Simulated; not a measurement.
Antifluorite Na2Se, treated with PBE-D3(BJ) (PAW).

Numerical settings: plane-wave cutoff 520 eV, 10×10×10 k mesh, Fermi–Dirac smearing 0.01 eV, scalar-relativistic PAW data made under PBE.

Computed at the level's own relaxed cell.

Estimate the equilibrium lattice constant a that the calculation returns.


- equilibrium lattice constant a = 6.707 Å

The computed numbers hold no vibrational or temperature effects.

The result took roughly 30 core-seconds.
